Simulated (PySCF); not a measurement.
H2O2, charge -1, doublet, at the geometry of the source list (a state made from the parent by changing its charge; the spin is typed, not shown lowest); HF/pcseg-1 (PySCF).

The PySCF input:
```python
from pyscf import gto, scf

mol = gto.Mole()
mol.atom = '''
    O    -0.635400    0.005400    0.318000
    O     0.635200    0.012700   -0.318200
    H    -1.238900   -0.026000   -0.436000
    H     1.239100    0.007900    0.436200
'''
mol.basis = 'pcseg-1'
mol.charge = -1
mol.spin = 1
mol.verbose = 4
mol.build()

mf = scf.UHF(mol)
mf.diis = False
mf.damp = 0.3
mf.diis_start_cycle = 200
mf.max_cycle = 150
mf.kernel()
mf.analyze()
```

Predict the main parts of the log of this PySCF run.


```
PySCF version 2.14.0

[INPUT] verbose = 4
[INPUT] num. atoms = 4
[INPUT] num. electrons = 19
[INPUT] charge = -1
[INPUT] spin (= nelec alpha-beta = 2S) = 1
[INPUT] symmetry False subgroup None
[INPUT] Mole.unit = angstrom
[INPUT] Symbol           X                Y                Z      unit          X                Y                Z       unit  Magmom
[...]
nuclear repulsion = 37.3048080088715
number of shells = 10
number of NR pGTOs = 64
number of NR cGTOs = 38
basis = pcseg-1
ecp = {}

******** <class 'pyscf.scf.uhf.UHF'> ********
method = UHF
initial guess = minao
damping factor = 0.3
level_shift factor = 0
DIIS disabled
SCF conv_tol = 1e-09
SCF conv_tol_grad = None
SCF max_cycles = 150
direct_scf = True
direct_scf_tol = 1e-13
number electrons alpha = 10  beta = 9
Set gradient conv threshold to 3.16228e-05
init E= -150.641217140341

cycle= 1 E= -150.454418421437  delta_E= 0.187  |g|= 0.484  |ddm|= 2.09
cycle= 2 E= -150.548581794187  delta_E= -0.0942  |g|= 0.151  |ddm|= 0.888
cycle= 3 E= -150.558033487397  delta_E= -0.00945  |g|= 0.0452  |ddm|= 0.22
cycle= 4 E= -150.560543157561  delta_E= -0.00251  |g|= 0.0321  |ddm|= 0.158
cycle= 5 E= -150.562023324857  delta_E= -0.00148  |g|= 0.0239  |ddm|= 0.113
cycle= 6 E= -150.563166125517  delta_E= -0.00114  |g|= 0.0216  |ddm|= 0.107
cycle= 7 E= -150.564136241241  delta_E= -0.00097  |g|= 0.0199  |ddm|= 0.0989
cycle= 8 E= -150.564992266799  delta_E= -0.000856  |g|= 0.0188  |ddm|= 0.0942
cycle= 9 E= -150.565759364966  delta_E= -0.000767  |g|= 0.0178  |ddm|= 0.0899
cycle= 10 E= -150.566450067065  delta_E= -0.000691  |g|= 0.0169  |ddm|= 0.0859
cycle= 11 E= -150.567071679615  delta_E= -0.000622  |g|= 0.0161  |ddm|= 0.082
cycle= 12 E= -150.567629274861  delta_E= -0.000558  |g|= 0.0152  |ddm|= 0.0781
cycle= 13 E= -150.568127013825  delta_E= -0.000498  |g|= 0.0144  |ddm|= 0.0742
cycle= 14 E= -150.568568760319  delta_E= -0.000442  |g|= 0.0135  |ddm|= 0.0702
cycle= 15 E= -150.568958358452  delta_E= -0.00039  |g|= 0.0127  |ddm|= 0.0663
cycle= 16 E= -150.569299734884  delta_E= -0.000341  |g|= 0.0118  |ddm|= 0.0623
cycle= 17 E= -150.569596905374  delta_E= -0.000297  |g|= 0.011  |ddm|= 0.0584
cycle= 18 E= -150.569853930096  delta_E= -0.000257  |g|= 0.0102  |ddm|= 0.0545
cycle= 19 E= -150.570074845279  delta_E= -0.000221  |g|= 0.00945  |ddm|= 0.0507
cycle= 20 E= -150.570263589  delta_E= -0.000189  |g|= 0.00872  |ddm|= 0.047
cycle= 21 E= -150.570423932488  delta_E= -0.00016  |g|= 0.00802  |ddm|= 0.0435
cycle= 22 E= -150.570559423533  delta_E= -0.000135  |g|= 0.00736  |ddm|= 0.0401
cycle= 23 E= -150.570673345046  delta_E= -0.000114  |g|= 0.00674  |ddm|= 0.0369
cycle= 24 E= -150.570768689229  delta_E= -9.53e-05  |g|= 0.00616  |ddm|= 0.0338
cycle= 25 E= -150.570848146143  delta_E= -7.95e-05  |g|= 0.00561  |ddm|= 0.0309
cycle= 26 E= -150.570914104455  delta_E= -6.6e-05  |g|= 0.00511  |ddm|= 0.0282
cycle= 27 E= -150.57096866173  delta_E= -5.46e-05  |g|= 0.00464  |ddm|= 0.0257
cycle= 28 E= -150.571013641625  delta_E= -4.5e-05  |g|= 0.00421  |ddm|= 0.0234
cycle= 29 E= -150.571050615583  delta_E= -3.7e-05  |g|= 0.00381  |ddm|= 0.0212
cycle= 30 E= -150.57108092696  delta_E= -3.03e-05  |g|= 0.00345  |ddm|= 0.0193
cycle= 31 E= -150.571105715995  delta_E= -2.48e-05  |g|= 0.00312  |ddm|= 0.0174
cycle= 32 E= -150.571125944406  delta_E= -2.02e-05  |g|= 0.00281  |ddm|= 0.0158
cycle= 33 E= -150.571142418767  delta_E= -1.65e-05  |g|= 0.00254  |ddm|= 0.0142
cycle= 34 E= -150.571155812143  delta_E= -1.34e-05  |g|= 0.00229  |ddm|= 0.0129
cycle= 35 E= -150.571166683675  delta_E= -1.09e-05  |g|= 0.00206  |ddm|= 0.0116
cycle= 36 E= -150.571175496017  delta_E= -8.81e-06  |g|= 0.00185  |ddm|= 0.0104
cycle= 37 E= -150.571182630635  delta_E= -7.13e-06  |g|= 0.00167  |ddm|= 0.0094
cycle= 38 E= -150.57118840107  delta_E= -5.77e-06  |g|= 0.0015  |ddm|= 0.00846
cycle= 39 E= -150.571193064321  delta_E= -4.66e-06  |g|= 0.00135  |ddm|= 0.00761
cycle= 40 E= -150.57119683053  delta_E= -3.77e-06  |g|= 0.00121  |ddm|= 0.00684
[...]
cycle= 138 E= -150.578234000479  delta_E= -2.13e-05  |g|= 0.00252  |ddm|= 0.018
cycle= 139 E= -150.578252134831  delta_E= -1.81e-05  |g|= 0.00233  |ddm|= 0.0166
cycle= 140 E= -150.578267581711  delta_E= -1.54e-05  |g|= 0.00216  |ddm|= 0.0152
cycle= 141 E= -150.578280729314  delta_E= -1.31e-05  |g|= 0.00201  |ddm|= 0.014
cycle= 142 E= -150.57829191292  delta_E= -1.12e-05  |g|= 0.00186  |ddm|= 0.0129
cycle= 143 E= -150.578301421194  delta_E= -9.51e-06  |g|= 0.00172  |ddm|= 0.0118
cycle= 144 E= -150.578309501999  delta_E= -8.08e-06  |g|= 0.0016  |ddm|= 0.0108
cycle= 145 E= -150.578316367671  delta_E= -6.87e-06  |g|= 0.00148  |ddm|= 0.00995
cycle= 146 E= -150.578322199761  delta_E= -5.83e-06  |g|= 0.00137  |ddm|= 0.00913
cycle= 147 E= -150.578327153244  delta_E= -4.95e-06  |g|= 0.00127  |ddm|= 0.00837
cycle= 148 E= -150.578331360223  delta_E= -4.21e-06  |g|= 0.00118  |ddm|= 0.00768
cycle= 149 E= -150.578334933182  delta_E= -3.57e-06  |g|= 0.00109  |ddm|= 0.00705
cycle= 150 E= -150.5783379678  delta_E= -3.03e-06  |g|= 0.00101  |ddm|= 0.00646
SCF not converged.
SCF energy = -150.5783379678 after 150 cycles  <S^2> = 0.75462423  2S+1 = 2.0046189
**** SCF Summaries ****
Total Energy =                        -150.578337967800309
Nuclear Repulsion Energy =              37.304808008871468
One-electron Energy =                 -286.879372418541266
Two-electron Energy =                   98.996226441869482
Two-electron Coulomb Energy =          116.293586682290879
DFT Exchange-Correlation Energy =      -17.297360240421398
**** MO energy ****
                             alpha | beta                alpha | beta
[...]
To work with the spin densities directly, `use mulliken_meta_spin()` only printing them here.

 ** Mulliken spin pop alpha/beta on meta-lowdin orthogonal AOs **
 ** Mulliken Spin Density (per AO)  **
spin_pop of  0 O 1s       -0.00000
spin_pop of  0 O 2s        0.00452
spin_pop of  0 O 3s        0.00017
spin_pop of  0 O 2px       0.06558
spin_pop of  0 O 2py       0.00019
spin_pop of  0 O 2pz       0.01505
spin_pop of  0 O 3px       0.00203
spin_pop of  0 O 3py      -0.00007
spin_pop of  0 O 3pz      -0.00020
spin_pop of  0 O 3dxy     -0.00002
spin_pop of  0 O 3dyz      0.00003
spin_pop of  0 O 3dz^2     0.00027
spin_pop of  0 O 3dxz     -0.00010
spin_pop of  0 O 3dx2-y2    0.00021
spin_pop of  1 O 1s        0.00000
spin_pop of  1 O 2s        0.08740
spin_pop of  1 O 3s        0.00805
spin_pop of  1 O 2px      -0.05094
spin_pop of  1 O 2py       0.00028
spin_pop of  1 O 2pz       0.10005
spin_pop of  1 O 3px       0.00025
spin_pop of  1 O 3py      -0.00050
spin_pop of  1 O 3pz       0.00866
spin_pop of  1 O 3dxy     -0.00000
spin_pop of  1 O 3dyz      0.00012
spin_pop of  1 O 3dz^2     0.00187
spin_pop of  1 O 3dxz      0.00259
spin_pop of  1 O 3dx2-y2    0.00023
spin_pop of  2 H 1s       -0.00456
spin_pop of  2 H 2s        0.00077
spin_pop of  2 H 2px       0.00044
spin_pop of  2 H 2py      -0.00002
spin_pop of  2 H 2pz       0.00007
spin_pop of  3 H 1s        0.41656
spin_pop of  3 H 2s        0.34108
spin_pop of  3 H 2px       0.00020
spin_pop of  3 H 2py       0.00003
spin_pop of  3 H 2pz      -0.00025
 ** Mulliken Spin Density (per atom)  **
spin density of  0 O =      0.08764
spin density of  1 O =      0.15805
spin density of  2 H =     -0.00331
spin density of  3 H =      0.75762
 ** Mulliken pop alpha/beta on meta-lowdin orthogonal AOs **
 ** Mulliken pop       alpha | beta **
[...]
In total            10.00000 | 9.00000
 ** Mulliken atomic charges   ( Nelec_alpha | Nelec_beta ) **
charge of  0O =     -0.45974  (     4.27369      4.18605 )
charge of  1O =     -0.47568  (     4.31686      4.15882 )
charge of  2H =      0.28929  (     0.35370      0.35701 )
charge of  3H =     -0.35388  (     1.05575      0.29813 )

WARN: System has nonzero charge -1; the dipole moment is origin-dependent.
Location of origin: [0. 0. 0.]

Dipole moment(X, Y, Z, Debye): -5.14258, -0.09574, -2.46341
```

The run did not converge; its last values are not results.
